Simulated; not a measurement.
This script for the program's Python interface starts 2 runs on C3H6ClF, SMILES CC(C)(F)Cl. What input does the engine get in each?

`run_spin.py`
```python
# -*- coding: utf-8 -*-
import dft as az
from rdkit import Chem
from rdkit.Chem import AllChem

rd = Chem.AddHs(Chem.MolFromSmiles("CC(C)(F)Cl"))
AllChem.EmbedMolecule(rd, randomSeed=250)
AllChem.UFFOptimizeMolecule(rd)
geometry = az.Crystal.molecule()
for atom, xyz in zip(rd.GetAtoms(), rd.GetConformer().GetPositions()):
    geometry = geometry.atom(atom.GetSymbol(), xyz.round(5).tolist())

calculation = (
    geometry.calculation()
    .basis(gaussian="def2-SVPD")
    .functional("pbe")
)
found = {}
for unpaired in [0, 2]:
    r = calculation.spin("collinear", total=unpaired).run(threads=1).report
    s = unpaired / 2
    found[unpaired] = r["free_energy_ev"]
    print(f"2S+1 = {unpaired + 1}: E = {found[unpaired]:.5f} eV, <S^2> = {abs(r['mean_field']['state']['spin_squared']):.3f} (pure state {s * (s + 1):.2f})")
lowest = min(found, key=found.get)
for unpaired, e in found.items():
    print(f"multiplicity {unpaired + 1}: {96.485332 * (e - found[lowest]):.1f} kJ/mol above the lowest")
```

Run 1:
```yaml
crystal:
  periodic: [false, false, false]
  atoms:
    - { symbol: C, position_ang: [1.14479, -0.48068, -0.35513] }
    - { symbol: C, position_ang: [-0.05867, -0.19588, 0.54263] }
    - { symbol: C, position_ang: [-1.04774, 0.73955, -0.15171] }
    - { symbol: F, position_ang: [0.37948, 0.39606, 1.71442] }
    - { symbol: Cl, position_ang: [-0.87486, -1.73029, 0.94972] }
    - { symbol: H, position_ang: [1.85599, -1.15485, 0.16779] }
    - { symbol: H, position_ang: [1.67409, 0.46476, -0.60071] }
    - { symbol: H, position_ang: [0.82002, -0.96811, -1.29943] }
    - { symbol: H, position_ang: [-1.91107, 0.94167, 0.51729] }
    - { symbol: H, position_ang: [-0.55775, 1.70687, -0.39366] }
    - { symbol: H, position_ang: [-1.42426, 0.28092, -1.09121] }
basis:
  gaussian:
    orbitals: def2-SVPD
hamiltonian:
  xc: pbe
magnetization:
  spin_polarized: true
  initial_magnetization: 0.0
```

Run 2, against run 1:
```diff
-  initial_magnetization: 0.0
+  initial_magnetization: 2.0
```

Output of `python run_spin.py`:
```text
2S+1 = 1: E = -18428.95130 eV, <S^2> = 0.000 (pure state 0.00)
2S+1 = 3: E = -18422.38381 eV, <S^2> = 2.002 (pure state 2.00)
multiplicity 1: 0.0 kJ/mol above the lowest
multiplicity 3: 633.7 kJ/mol above the lowest
```

In order: multiplicity 1 (+0.00 eV) and multiplicity 3 (+6.57 eV), all at the one geometry.

Total energies depend on the basis set; only differences at equal settings carry meaning. The geometry is a force-field or estimated start, not a minimum of this method, and the basis set is short of its limit. All parts are taken at fixed geometry, without zero-point energy. Wall time of the script: 47 s on 1 thread of Arm Neoverse V2, with other jobs on the host, peak memory 0.59 GiB.
